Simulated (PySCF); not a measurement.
# doublet C2HN+: levels of theory compared

Wanted: a comparison of 6 runs (U-r2SCAN/STO-3G, U-wB97X-V/STO-3G, UM06-2X/STO-3G, UPBE0/STO-3G, USVWN5/STO-3G, NEVPT2(3,3)/STO-3G) of doublet C2HN+. 

Program for the calculation: PySCF 2.14.0.

2 further runs of the same task are left out: 2 set aside as unsound or not needed.

### Step 1. The structure to begin with

The species is C2HN+ (4 atoms), meant as a doublet with charge +1. SMILES of the parent species: `[CH]C#N`. The coordinates come from a GFN2-xTB relaxation. That shape belongs to the parent species and isn't relaxed for this state.

Bond lengths: C1–C2 1.272 Å, C2–N3 1.198 Å, C1–H4 1.050 Å. Angles: C1–C2–N3 179.7°, C2–C1–H4 175.8°.

### Step 2. The energy at U-r2SCAN/STO-3G (run 1)

calc.py reads:

```python
from pyscf import gto, dft

mol = gto.M(
    atom=[
    ('C', (0.557530, -0.360710, 0.113220)),
    ('C', (-0.512560, 0.297740, -0.082980)),
    ('N', (-1.523420, 0.914290, -0.264090)),
    ('H', (1.478450, -0.851310, 0.233850)),
],
    verbose=3,
    spin=1,
    max_memory=1860,
    charge=1,
    basis='sto-3g',
)

myscf = dft.UKS(mol, xc='r2scan')
myscf.grids.level = 5
myscf.conv_tol = 1e-10
myscf.kernel()
if not myscf.converged:
    myscf = myscf.newton().run(myscf.mo_coeff, myscf.mo_occ)

energy = myscf.e_tot
print('E = %.10f Eh' % energy)
```

Started as:

```bash
OMP_NUM_THREADS=1 python calc.py
```

Standard output:

```text
converged SCF energy = -129.31766699027  <S^2> = 0.77860661  2S+1 = 2.0284049
E = -129.3176669903 Eh
```

Run time: 9.3 s. Hardware: 1 thread of Arm Neoverse V1, shared host; peak memory 0.2 GiB.

### Step 3. The energy at U-wB97X-V/STO-3G (run 2)

run.py reads:

```python
from pyscf import gto, dft

molecule = gto.Mole()
molecule.atom = '''
C      0.557530    -0.360710     0.113220
C     -0.512560     0.297740    -0.082980
N     -1.523420     0.914290    -0.264090
H      1.478450    -0.851310     0.233850
'''
molecule.charge = 1
molecule.max_memory = 1860
molecule.verbose = 3
molecule.basis = 'sto-3g'
molecule.spin = 1
molecule.build()

mf = dft.UKS(molecule)
mf.xc = 'wb97x-v'
mf.nlcgrids.level = 1
mf.grids.level = 5
mf.conv_tol = 1e-10
mf.kernel()
if not mf.converged:
    mf = mf.newton().run(mf.mo_coeff, mf.mo_occ)

e_final = mf.e_tot
print('E = %.10f Eh' % e_final)
```

Started as:

```bash
OMP_NUM_THREADS=1 python run.py
```

Standard output:

```text
converged SCF energy = -129.345075036308  <S^2> = 0.7844722  2S+1 = 2.0341801
E = -129.3450750363 Eh
```

Wall time 20 s (1 thread of Arm Neoverse V1, shared host); peak memory 0.19 GiB.

Runs 3 to 4 aren't shown in full; the table further down has their settings and results.

### Step 4. The energy at USVWN5/STO-3G (run 5)

run.py reads:

```python
from pyscf import gto, dft

mol = gto.Mole()
mol.atom = '''
C        0.557530      -0.360710       0.113220
C       -0.512560       0.297740      -0.082980
N       -1.523420       0.914290      -0.264090
H        1.478450      -0.851310       0.233850
'''
mol.max_memory = 1860
mol.verbose = 4
mol.basis = 'sto-3g'
mol.spin = 1
mol.charge = 1
mol.build()

ks = dft.UKS(mol)
ks.xc = 'svwn'
ks.grids.level = 5
ks.conv_tol = 1e-10
ks.kernel()
if not ks.converged:
    ks = ks.newton().run(ks.mo_coeff, ks.mo_occ)

e_tot = ks.e_tot
print('E = %.10f Eh' % e_tot)
```

Started as:

```bash
OMP_NUM_THREADS=1 python run.py
```

Standard output:

```text
PySCF version 2.14.0

[INPUT] num. atoms = 4
[INPUT] num. electrons = 19
[INPUT] charge = 1
[INPUT] spin (= nelec alpha-beta = 2S) = 1
[INPUT] symmetry False subgroup None
[INPUT] Mole.unit = angstrom
[INPUT] Symbol           X                Y                Z      unit          X                Y                Z       unit  Magmom
[INPUT]  1 C      0.557530000000  -0.360710000000   0.113220000000 AA    1.053579006229  -0.681643110392   0.213954791823 Bohr   0.0
[INPUT]  2 C     -0.512560000000   0.297740000000  -0.082980000000 AA   -0.968598022407   0.562647056328  -0.156809473816 Bohr   0.0
[INPUT]  3 N     -1.523420000000   0.914290000000  -0.264090000000 AA   -2.878846572685   1.727757698429  -0.499057772236 Bohr   0.0
[INPUT]  4 H      1.478450000000  -0.851310000000   0.233850000000 AA    2.793865588863  -1.608742747103   0.441912454230 Bohr   0.0

nuclear repulsion = 47.9794721971051
number of shells = 10
number of NR pGTOs = 48
number of NR cGTOs = 16
basis = sto-3g
ecp = {}

[... 34 lines left out ...]
[... the frontier-level lines of each cycle are left out ...]
[... 52 lines left out ...]
converged SCF energy = -128.205498537178  <S^2> = 0.75731694  2S+1 = 2.0073036
E = -128.2054985372 Eh
```

Wall time 2.6 s (1 thread of Arm Neoverse V1, shared host); peak memory 0.14 GiB.

### Step 5. The energy at NEVPT2(3,3)/STO-3G (run 6)

calc.py reads:

```python
import numpy
from pyscf import gto, scf, mp, mcscf, mrpt

molecule = gto.M(
    atom=[
    ('C', (0.557530, -0.360710, 0.113220)),
    ('C', (-0.512560, 0.297740, -0.082980)),
    ('N', (-1.523420, 0.914290, -0.264090)),
    ('H', (1.478450, -0.851310, 0.233850)),
],
    charge=1,
    max_memory=1860,
    spin=1,
    basis='sto-3g',
    verbose=4,
)

myscf = scf.ROHF(molecule)
myscf.conv_tol = 1e-10
myscf.kernel()
if not myscf.converged:
    myscf = myscf.newton().run(myscf.mo_coeff, myscf.mo_occ)

pt = mp.MP2(scf.addons.convert_to_uhf(myscf)).run()
noons, natorbs = mcscf.addons.make_natural_orbitals(pt)
print('natural occupations', numpy.round(noons[:40], 4))
cas = mcscf.CASSCF(myscf, 3, 3)
cas.fix_spin_(ss=0.75)
cas.natorb = True
cas.kernel(natorbs)
e_pt2 = mrpt.NEVPT(cas).kernel()
e_tot = cas.e_tot + e_pt2
print('E(%s) = %.9f' % ('NEVPT2', e_tot))
```

Started as:

```bash
OMP_NUM_THREADS=1 python calc.py
```

Standard output:

```text
PySCF version 2.14.0

[INPUT] num. atoms = 4
[INPUT] num. electrons = 19
[INPUT] charge = 1
[INPUT] spin (= nelec alpha-beta = 2S) = 1
[INPUT] symmetry False subgroup None
[INPUT] Mole.unit = angstrom
[INPUT] Symbol           X                Y                Z      unit          X                Y                Z       unit  Magmom
[INPUT]  1 C      0.557530000000  -0.360710000000   0.113220000000 AA    1.053579006229  -0.681643110392   0.213954791823 Bohr   0.0
[INPUT]  2 C     -0.512560000000   0.297740000000  -0.082980000000 AA   -0.968598022407   0.562647056328  -0.156809473816 Bohr   0.0
[INPUT]  3 N     -1.523420000000   0.914290000000  -0.264090000000 AA   -2.878846572685   1.727757698429  -0.499057772236 Bohr   0.0
[INPUT]  4 H      1.478450000000  -0.851310000000   0.233850000000 AA    2.793865588863  -1.608742747103   0.441912454230 Bohr   0.0

nuclear repulsion = 47.9794721971051
number of shells = 10
number of NR pGTOs = 48
number of NR cGTOs = 16
basis = sto-3g
ecp = {}

[... 18 lines left out ...]
WARN: HOMO -0.0737800252811581 >= LUMO -0.0734398898255145
[... 36 lines left out ...]
converged SCF energy = -128.649071455385
[... 32 lines left out ...]
sorting_mo_energy = False
[... 30 lines left out ...]
1-step CASSCF converged in   8 macro ( 44 JK  17 micro) steps
[... 2 lines left out ...]
Natural orbital (expansion on meta-Lowdin AOs) in CAS space
[... 10 lines left out ...]
CASSCF energy = -128.676914160802
[... 2 lines left out ...]
******** <class 'pyscf.mrpt.nevpt2.NEVPT'> ********
NEVPT2 (2e+1e, 3o), ncore = 8, nvir = 5
root = 0
Natural occ [1.90110514 1.         0.09889486]
Natural orbital (expansion on meta-Lowdin AOs) in CAS space
               #1        #2        #3
0 C 1s          -0.00000   0.00002   0.00000
0 C 2s           0.00005  -0.03769  -0.00001
0 C 2px         -0.06859   0.41536  -0.09087
[... 12 lines of this table left out ...]
3 H 1s           0.00003   0.01079   0.00002
<CAS-nat-orb|mo-hf>  9      9       -0.99482740
<CAS-nat-orb|mo-hf>  10     10       0.99520022
<CAS-nat-orb|mo-hf>  11     11      -0.90561530
<CAS-nat-orb|mo-hf>  11     13      -0.41226452
Sr    (-1)',   E = -0.00758425197565
Si    (+1)',   E = -0.00919380949972
Sijrs (0)  ,   E = -0.05548472336573
Sijr  (+1) ,   E = -0.01160885814905
Srsi  (-1) ,   E = -0.02804985587176
Srs   (-2) ,   E = -0.00294385027656
Sij   (+2) ,   E = -0.00289722896577
Sir   (0)' ,   E = -0.04628210049955
Nevpt2 Energy = -0.164044678603793
E(NEVPT2) = -128.840958839
```

It took 1.3 s on 1 thread of Arm Neoverse V1, shared host; peak memory 0.12 GiB.

### Step 6. The series

```
run               level  nlc grid  integration grid  energy (Eh)  HOMO energy (eV)  LUMO energy (eV)   ⟨S²⟩  wall time
  1     U-r2SCAN/STO-3G         –                 5  -129.317667            -15.18            -14.14  0.779      9.3 s
  2    U-wB97X-V/STO-3G         1                 5  -129.345075            -18.45            -10.60  0.784       20 s
  3      UM06-2X/STO-3G         –                 5  -129.364203            -17.28            -12.07  0.780      6.9 s
  4        UPBE0/STO-3G         –                 5  -129.231032            -16.24            -13.16  0.782      4.2 s
  5       USVWN5/STO-3G         –                 5  -128.205499            -14.51            -14.50  0.757      2.6 s
  6  NEVPT2(3,3)/STO-3G         –                 –  -128.840959                 –                 –      –      1.3 s
```

### Step 7. Outcome

| quantity | value |
| --- | --- |
| run 6: total energy | -128.84096 Eh |

What this shows: Totals of different functionals can't be ranked against each other. In runs 1, 2, 3, 4, 5, 6 the basis is minimal, so the values are rough. All runs together took 45 s, the longest 20 s.
